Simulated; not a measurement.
The C1–H3 bond of CH2O (SMILES C=O) is stretched (multiplicity 1, the rest rigid).
Geometry at rest (charge 0, multiplicity 1):
```xyz
4

C     -0.5167     0.0983     0.0005
O      0.6610    -0.1258    -0.0006
H     -1.2695    -0.7141     0.0007
H     -0.9186     1.1303     0.0013
```

Correlated levels freeze the cores.

Codes used: unnamed code (Gaussian basis) for Hartree–Fock, density functionals and correlated methods.

FIC-MRCISD+Q on CASSCF(2,2)/cc-pVTZ, total energies (hartree):

```
R (Å)       CASSCF       MRCISD  weight c² of the reference
-----  -----------  -----------  --------------------------
1.108  -113.928690  -114.290088                     0.91210
1.938  -113.832346  -114.189740                     0.90781
3.544  -113.784024  -114.138344                     0.90840
```

Q: Add the Davidson correction (E_MRCISD − E_CASSCF)(1 − c²)/c² and give the energies above the first point at the three levels.

A: 
Corrections (hartree): -0.034828, -0.036295, -0.035729. Above the first point (kcal/mol):
- R = 1.938 Å: CASSCF 60.5, MRCISD 63.0, with the correction 62.0
- R = 3.544 Å: CASSCF 90.8, MRCISD 95.2, with the correction 94.7

The program is a quantum-chemistry and plane-wave code.
